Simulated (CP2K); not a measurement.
**C2ClFN− (SMILES N#C[C-](F)Cl) at PM3**

Aim: the vertical ionisation energy of C2ClFN− at PM3, from 2 runs. 

Program for the calculation: CP2K 2026.2.

3 further runs of the same task are left out: 3 set aside as unsound or not needed.

## Step 1: The structure to begin with

C2ClFN− has 5 atoms, charge -1, and is taken as a singlet. SMILES: `N#C[C-](F)Cl`. Geometry: relaxed at GFN2-xTB.

Bond lengths: N1–C2 1.166 Å, C2–C3 1.382 Å, C3–F4 1.414 Å, C3–Cl5 1.811 Å. Angles: N1–C2–C3 164.4°, C2–C3–F4 114.7°, C2–C3–Cl5 112.0°, F4–C3–Cl5 107.3°.

## Step 2: The energy at PM3

The input, molecule.inp:

```
&GLOBAL
  PROJECT_NAME molecule
  RUN_TYPE ENERGY
  PRINT_LEVEL MEDIUM
&END GLOBAL

&FORCE_EVAL
  METHOD QS
  &DFT
    CHARGE -1
    MULTIPLICITY 1
    &QS
      METHOD PM3
      EPS_DEFAULT 1.0E-10
      &SE
        &COULOMB
          CUTOFF [angstrom] 50
          RC_RANGE [angstrom] 0
        &END COULOMB
        &EXCHANGE
          CUTOFF [angstrom] 50
          RC_RANGE [angstrom] 0
        &END EXCHANGE
      &END SE
    &END QS
    &POISSON
      PERIODIC NONE
      POISSON_SOLVER ANALYTIC
    &END POISSON
    &SCF
      SCF_GUESS ATOMIC
      EPS_SCF 1.0E-06
      MAX_SCF 100
      ADDED_MOS 8
      &DIAGONALIZATION
        ALGORITHM STANDARD
      &END DIAGONALIZATION
      &MIXING
        METHOD DIRECT_P_MIXING
        ALPHA 0.4
      &END MIXING
    &END SCF
    &PRINT
      &MOMENTS
        PERIODIC F
        REFERENCE COM
        MAX_MOMENT 1
      &END MOMENTS
      &MO ON
        ENERGIES T
        OCCUPATION_NUMBERS T
        NDIGITS 6
        &EACH
          QS_SCF 0
        &END EACH
        ADD_LAST NUMERIC
      &END MO
      &HIRSHFELD OFF
      &END HIRSHFELD
    &END PRINT
  &END DFT
  &SUBSYS
    &CELL
      ABC [angstrom] 14.2 14.6 14.6
      PERIODIC NONE
    &END CELL
    &COORD
      UNIT bohr
      N      1.6089506    -1.6406035     3.1253991
      C      0.6210774    -0.7760727     1.3556517
      C     -0.0298577    -0.0951666    -1.0797328
      F     -2.5178900    -0.7566085    -1.7946918
      Cl     0.3177386     3.2684325    -1.6066263
    &END COORD
    &TOPOLOGY
      &CENTER_COORDINATES
      &END CENTER_COORDINATES
    &END TOPOLOGY
  &END SUBSYS
&END FORCE_EVAL
```

Run with:

```console
$ OMP_NUM_THREADS=1 cp2k.psmp molecule.inp > molecule.out
```

What it wrote:

```text
CP2K| version string:                                       CP2K version 2026.2
[...]
 GLOBAL| Method name                                                        CP2K
[...]
 GLOBAL| Run type                                                         ENERGY
[...]
 *** WARNING in qs_environment.F:2210 :: More added MOs requested than     ***
 *** available. The full set of unoccupied MOs will be used. Use           ***
 *** 'ADDED_MOS -1' to always use all available MOs and to get rid of this ***
[...]
                             - Atoms:                                          5
[...]
                             - Spherical basis functions:                     20
[...]
 Number of electrons:                                                         28
[...]
     1 P_Mix/Diag. 0.40E+00    0.0     0.69324353       -37.9985996918 -3.80E+01
[...]
    19 DIIS/Diag.  0.16E-06    0.0     0.00000052       -42.4848710127 -4.47E-12
  *** SCF run converged in    19 steps ***
  Core-core repulsion energy [eV]:                           1631.52802874635677
  Core Hamiltonian energy [eV]:                             -1905.54005036438934
  Two-electron integral energy [eV]:                        -1764.12022320976371
  Electronic energy [eV]:                                   -2787.60016196927108
  Total energy [eV]:                                        -1156.07213322291454
  Atomic reference energy [eV]:                              1154.58312540996963
  Heat of formation [kcal/mol]:                               -34.33733861303184
[...]
 SE_DIPOLE| Moment [Debye]          1.62952418      -2.57492569       1.04920871
 SE_DIPOLE| Derivative [a.u.]       0.00000000       0.00000000       0.00000000
 ENERGY| Total FORCE_EVAL ( QS ) energy [hartree]            -42.484871012701959
[...]
```

Run time: 0.26 s. Hardware: 1 thread of Arm Neoverse V1, shared host.

## Step 3: Doublet neutral C2ClFN, same level

The input, gas.inp:

```
&GLOBAL
  PROJECT gas
  RUN_TYPE ENERGY
  PRINT_LEVEL MEDIUM
&END GLOBAL

&FORCE_EVAL
  METHOD QUICKSTEP
  &DFT
    MULTIPLICITY 2
    SPIN_POLARIZED T
    &QS
      METHOD PM3
      EPS_DEFAULT 1.0E-10
      &SE
        &COULOMB
          CUTOFF [angstrom] 50
          RC_RANGE [angstrom] 0
        &END COULOMB
        &EXCHANGE
          CUTOFF [angstrom] 50
          RC_RANGE [angstrom] 0
        &END EXCHANGE
      &END SE
    &END QS
    &POISSON
      PERIODIC NONE
      POISSON_SOLVER ANALYTIC
    &END POISSON
    &SCF
      SCF_GUESS ATOMIC
      EPS_SCF 1.0E-06
      MAX_SCF 150
      ADDED_MOS 2
      &DIAGONALIZATION
        ALGORITHM STANDARD
      &END DIAGONALIZATION
      &MIXING
        METHOD DIRECT_P_MIXING
        ALPHA 0.4
      &END MIXING
    &END SCF
    &PRINT
      &MOMENTS
        PERIODIC F
        REFERENCE COM
        MAX_MOMENT 1
      &END MOMENTS
      &MO ON
        ENERGIES T
        OCCUPATION_NUMBERS T
        NDIGITS 6
        &EACH
          QS_SCF 0
        &END EACH
        ADD_LAST NUMERIC
      &END MO
      &HIRSHFELD OFF
      &END HIRSHFELD
    &END PRINT
  &END DFT
  &SUBSYS
    &CELL
      ABC 14.2 14.6 14.6
      PERIODIC NONE
    &END CELL
    &COORD
      UNIT bohr
      N      1.6089506    -1.6406035     3.1253991
      C      0.6210774    -0.7760727     1.3556517
      C     -0.0298577    -0.0951666    -1.0797328
      F     -2.5178900    -0.7566085    -1.7946918
      Cl     0.3177386     3.2684325    -1.6066263
    &END COORD
    &TOPOLOGY
      &CENTER_COORDINATES
      &END CENTER_COORDINATES
    &END TOPOLOGY
  &END SUBSYS
&END FORCE_EVAL
```

Run with:

```console
$ OMP_NUM_THREADS=1 cp2k.psmp gas.inp > gas.out
```

What it wrote:

```text
CP2K| version string:                                       CP2K version 2026.2
[...]
 GLOBAL| Method name                                                        CP2K
[...]
 GLOBAL| Run type                                                         ENERGY
[...]
                             - Atoms:                                          5
[...]
                             - Spherical basis functions:                     20
[...]
 Number of electrons:                                                         14
[...]
     1 P_Mix/Diag. 0.40E+00    0.0     0.37384369       -37.6537994377 -3.77E+01
[...]
    27 DIIS/Diag.  0.19E-06    0.0     0.00000068       -42.3897801859 -1.76E-12
  *** SCF run converged in    27 steps ***
  Core-core repulsion energy [eV]:                           1631.52802874635677
  Core Hamiltonian energy [eV]:                             -1854.62562998889302
  Two-electron integral energy [eV]:                        -1860.77395798443149
  Electronic energy [eV]:                                   -2785.01260898110877
  Total energy [eV]:                                        -1153.48458023475223
  Atomic reference energy [eV]:                              1154.58312540996963
  Heat of formation [kcal/mol]:                                25.33305556573620
[...]
 SE_DIPOLE| Moment [Debye]         -0.11692099      -0.87420595       0.86187694
 SE_DIPOLE| Derivative [a.u.]       0.00000000       0.00000000       0.00000000
 ENERGY| Total FORCE_EVAL ( QS ) energy [hartree]            -42.389780185943472
[...]
```

It took 0.3 s on 1 thread of Arm Neoverse V1, shared host.

## Step 4: Summary of results

At PM3:

```
                                                  quantity           value
                             singlet C2ClFN−: total energy    -42.48487 Eh
                              singlet C2ClFN−: HOMO energy        -3.10 eV
                              singlet C2ClFN−: LUMO energy         5.65 eV
                            singlet C2ClFN−: HOMO–LUMO gap         8.75 eV
                        singlet C2ClFN−: heat of formation  -34.3 kcal/mol
                      doublet neutral C2ClFN: total energy    -42.38978 Eh
                     doublet neutral C2ClFN: dipole moment          1.23 D
doublet neutral C2ClFN: HOMO energy (highest over α and β)       -10.98 eV
 doublet neutral C2ClFN: LUMO energy (lowest over α and β)        -2.14 eV
                 doublet neutral C2ClFN: heat of formation   25.3 kcal/mol
       vertical detachment energy (to the doublet neutral)        2.588 eV
```

In words: The vertical ionisation energy comes to 2.59 eV (60 kcal/mol).
